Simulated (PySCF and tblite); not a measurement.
Results of a calculation; reference values are marked as such.
System: C4H5ClO, numbered as in [CH2:1]=[C:2]([Cl:3])[C:4]([CH3:5])=[O:6].

Motion: rotation about the C2–C4 bond (torsion C1–C2–C4–C5 from 180° to 360°, rising). GFN2-xTB gives an electronic barrier of 3.9 kcal/mol and a reaction energy of 2.5 kcal/mol.

**Question.** What does CAM-B3LYP/pcSseg-1 + D3(BJ), IEF-PCM chloroform give on GFN2-xTB geometries?

**Answer.** A barrier of 5.0 kcal/mol, 1.1 above the tight-binding barrier (from unrounded values), a reaction energy of 0.1 kcal/mol and, with GFN2-xTB thermal terms, ΔG‡(298 K) = 5.0 kcal/mol and k = 2.6×10⁹ s⁻¹ (2 equivalent paths).

Programs: tblite and PySCF.

Timing: the calculation behind this (11 atoms in its input) took 62 s (wall time) on one thread of Intel Xeon Platinum 8259CL, with a peak memory of 0.74 GiB. The host was shared with other jobs.
